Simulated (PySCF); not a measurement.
# Calculated NMR data

- σ from GIAO-PBE0/pcSseg-1
- geometry: GFN2-xTB
- J: B3LYP/pcJ-1 (spin–dipole term left out of most H,H and C,H couplings)
- run in PySCF
- a single conformation, isolated molecule, non-relativistic Hamiltonian, one averaged value for each set of equivalent atoms

Shifts are taken against calculated references (same method and geometry level): TMS for ¹H and ¹³C. Multiplet labels drop J under 1 Hz and among equivalent protons, and merge close values. Unscaled 3J(H,H) run several per cent high. Splittings of carbon signals by F and P are missing where no couplings were computed. Where no couplings were computed, multiplicities follow the n + 1 count of equivalent neighbours, and m marks all less simple cases (inequivalent or close neighbours, rings, F or P nearby). Shifts are as computed. Against solution values, carbons near 30 ppm lie about +3 ppm off and those near 130 ppm about +5 ppm. Of 1211 compounds with measured shifts, 218 miss one by over three times the rms of a fit or turn the order of signals round; such compounds aren't used in these exercises.

**1.** SMILES CCCOC1=C([SiH2]Cl)C1, C6H11ClOSi. ¹H NMR (600 MHz, computed): δ 5.44 (s, 2H), 4.21 (t, 2H), 1.81 (m, 2H), 1.72 (s, 2H), 0.93 (t, 3H). ¹³C{¹H} NMR (computed): δ 167.6 (C), 78.0 (CH2), 70.9 (C), 23.9 (CH2), 17.5 (CH2), 11.0 (CH3).

**2.** pyridazine (SMILES c1ccnnc1). ¹H NMR (600 MHz, computed): δ 9.63 (m, 2H), 7.44 (m, 2H). ¹³C{¹H} NMR (computed): δ 155.9, 129.9.

**3.** SMILES C(=C)[SiH]1OC(=O)C(=O)O1, C4H4O4Si. ¹H NMR (600 MHz, computed): δ 6.95 (m, 1H), 6.72 (m, 1H), 6.28 (m, 1H), 5.57 (m, 1H). ¹³C{¹H} NMR (computed): δ 156.8, 151.5, 134.2.

**4.** SMILES O=P1(N([SiH3])[SiH3])CC1, C2H10NOPSi2. ¹H NMR (600 MHz, computed): δ 4.86 (m, 6H), 1.97 (m, 2H), 1.52 (m, 2H). ¹³C{¹H} NMR (computed): δ 19.9 (CH2).

Wall-clock times: B3LYP/pcJ-1 indirect spin-spin coupling (10 atoms), 17 s; PBE0/pcSseg-1 NMR shielding (4 runs, 10 to 20 atoms), 6.7 to 87 s each. They ran on one thread of Arm Neoverse N1 or Arm Neoverse V1 (where recorded). This isn't a like-for-like benchmark. Some hosts were shared with other jobs, which can slow a run.
